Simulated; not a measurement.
**Reading a saddle point**

A first-order saddle point of CH$_{5}$BO, closed shell, PBE0-D4/def2-TZVP, with one imaginary mode of 451i cm⁻¹:

```
8
angstrom
B -0.9329 0.1295 0.3755
O -0.0670 -0.4987 -0.9785
C 1.0285 -0.2210 -0.4943
H -0.1712 0.9685 0.8509
H -1.7999 0.6915 -0.2348
H -1.1584 -0.8174 1.0745
H 1.7592 0.3614 -1.0750
H 1.3418 -0.6135 0.4817
```

Program: an electronic-structure code. Basis: def2-TZVPP and def2-QZVPP. Cores are frozen in the correlated methods. Extrapolation: Hartree–Fock as exp(−7.88 √X), correlation as X^−2.97.

Q: Which contacts change along the imaginary mode, and what lies on either side? (Judge from chemistry; the calculation decides.)

A: By the calculation: The step is CH₅BO ([BH2][O][CH3]) → CH₂O ([CH2][O]) + BH₃ (still joined by a long B–O bond), with the molecules in contact on both sides. Shortening one way: B1–H4; lengthening the same way: B1–O2, C3–H4.
| pair | one side (Å) | saddle (Å) | other side (Å) |
| --- | --- | --- | --- |
| B1–H4 | 2.53 | 1.23 | 1.21 |
| B1–O2 | 1.34 | 1.73 | 1.60 |
| C3–H4 | 1.09 | 2.16 | 2.57 |

Q: Which side is lower, and how far does the saddle lie above each? (To be estimated.)

A: By the calculation: The side with B1–O2, C3–H4 short is lower by 1.999 eV; the saddle lies 2.668 eV above it and 0.669 eV above the other (CCSD(T) at an estimated basis limit (MP2 extrapolated from triple and quadruple zeta, plus CCSD(T) − MP2 in triple zeta); electronic energies).

The T1 diagnostic stays at or below 0.020.

Labels in which every atom is bracketed show which atoms are joined, not bond orders.

For scale, one of the runs: CCSD(T)/def2-TZVPP, 163 basis functions, launched by `dft run in.yaml --threads 2 --pin off --events-out ev --progress --plain --max-ram 4352MiB`. Hardware: 2 CPU threads of an Arm Neoverse V2, shared host. Wall time 18 s; peak host memory 1.3 GiB.
